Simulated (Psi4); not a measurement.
**EOM-CC2/cc-pVDZ run of CHFO (formyl fluoride)**

Aim: the excited states of CHFO (formyl fluoride). 

The calculation is run with Psi4 1.11.

### 1 The molecule

The species is CHFO (4 atoms), typed as a singlet with charge 0. SMILES: `O=CF`. The coordinates come from a GFN2-xTB relaxation.

Bond lengths: O1–C2 1.171 Å, C2–F3 1.341 Å, C2–H4 1.098 Å. Angles: O1–C2–F3 122.3°, O1–C2–H4 129.0°, F3–C2–H4 108.7°.

### 2 The excited states at EOM-CC2/cc-pVDZ

Input file chfo.xyz:

```xyz
4
CHFO
O     -0.889680     0.196020     0.829980
C     -0.049740     0.073340     0.022930
F      0.584370    -1.090860    -0.181350
H      0.355050     0.821510    -0.671560
```

Input file job.py:

```python
import psi4

psi4.set_memory('1600 MB')
psi4.set_num_threads(1)
psi4.core.set_output_file('chfo.out', False)

with open('chfo.xyz') as f:
    atoms = ''.join(f.readlines()[2:])
mol = psi4.geometry('0 1\n' + atoms + 'symmetry c1')

psi4.set_options({
    'basis': 'cc-pVDZ',
    'reference': 'rhf',
    'scf_type': 'pk',
    'freeze_core': True,
    'roots_per_irrep': [3],
})

E, wfn = psi4.energy("eom-cc2", return_wfn=True)
print('E =', round(E, 9))
for k, v in sorted(psi4.core.scalar_variables().items()):
    print(f'{k:45s} {v:18.10f}')
```

On the command line:

```sh
$ python job.py
```

chfo.out:

```text
=> Loading Basis Set <=

    Name: CC-PVDZ
    Role: ORBITAL
    Keyword: BASIS

         ---------------------------------------------------------
                                   SCF
                              RHF Reference
                        1 Threads,   1525 MiB Core
         ---------------------------------------------------------

  ==> Geometry <==

    Molecular point group: c1
    Full point group: C1

    Geometry (in Angstrom), charge = 0, multiplicity = 1:

       Center              X                  Y                   Z               Mass
    ------------   -----------------  -----------------  -----------------  -----------------
         O           -0.819529368007     0.526871634710     0.633558763110    15.994914619570
         C            0.020410631993     0.404191634710    -0.173491236890    12.000000000000
         F            0.654520631993    -0.760008365290    -0.377771236890    18.998403162730
         H            0.425200631993     1.152361634710    -0.867981236890     1.007825032230

  Running in c1 symmetry.

  Rotational constants: A =      3.03951  B =      0.39677  C =      0.35096 [cm^-1]
  Rotational constants: A =  91122.29740  B =  11894.85249  C =  10521.41600 [MHz]
  Nuclear repulsion =   67.642179664515808

[... 76 lines left out ...]
   @RHF iter   3:  -212.76188727316671   -4.31956e-02   6.93018e-04 ADIIS/DIIS
[... 4 lines left out ...]
   @RHF iter   8:  -212.76287338896594   -2.74941e-07   2.84982e-06 DIIS
[... 4 lines left out ...]
  Energy and wave function converged.
[... 33 lines left out ...]
    Two-Electron Energy =                 147.7478479127502169
[... 38 lines left out ...]
 OEINTS: Overlap, kinetic, potential, dipole, and quadrupole integrals
[... 75 lines left out ...]
	Two-electron energy          =     67.24346719616661
[... 79 lines left out ...]
    Opposite-spin MP2 correlation energy      =   -0.362744582695594
[... 4 lines left out ...]
    CC2 correlation energy                    =   -0.506287835272441
[... 178 lines left out ...]
EOM CC2 R0 for root 2 =  -0.04846579799
[... 34 lines left out ...]
EOM State 3      9.941    80180.5   0.3653293902  -212.903831854244
[... 1 line left out ...]
Largest components of excited wave function #3:
 RIA (libdpd indices) : (cscf notation)
         7 >   0      :       11a >    13a :    0.5650743499
         5 >   0      :        9a >    13a :   -0.2534128744
         8 >   2      :       12a >    15a :    0.2292029784
         8 >   5      :       12a >    18a :    0.0637701822
         7 >   4      :       11a >    17a :    0.0629607369
 RIjAb (libdpd indices)     : (cscf notation)
        7   5 >   0   0     :    11a     9a >    13a    13a :    0.0838730335
        5   7 >   0   0     :     9a    11a >    13a    13a :    0.0838730335
        5   5 >   0   0     :     9a     9a >    13a    13a :   -0.0805066158
        7   7 >   0   0     :    11a    11a >    13a    13a :    0.0505490436
        8   8 >   2   2     :    12a    12a >    15a    15a :   -0.0342412182

	Putting into environment energy for root of R irrep 1 and root 3.
	Putting into environment CURRENT ENERGY:             -212.9038318542

	Total # of sigma evaluations: 60
```

Run time: 7.2 s. Hardware: 1 thread of Intel Xeon 6975P-C (Granite Rapids), shared host; peak memory 0.26 GiB.

The roots found:

```tsv
excited state	energy (eV)
1	6.454
2	9.446
3	9.941
```

### 3 Summary of results

Level: EOM-CC2/cc-pVDZ, 3 core orbitals frozen.

| quantity | value |
| --- | --- |
| ground-state or mean-field energy | -213.26916 Eh |
| HOMO energy (Hartree–Fock orbitals) | -13.78 eV |
| LUMO energy (Hartree–Fock orbitals) | 4.09 eV |
| HOMO–LUMO gap (Hartree–Fock orbitals) | 17.87 eV |
| T1 diagnostic | 0.019 |
| lowest excitation energy | 6.45 eV |
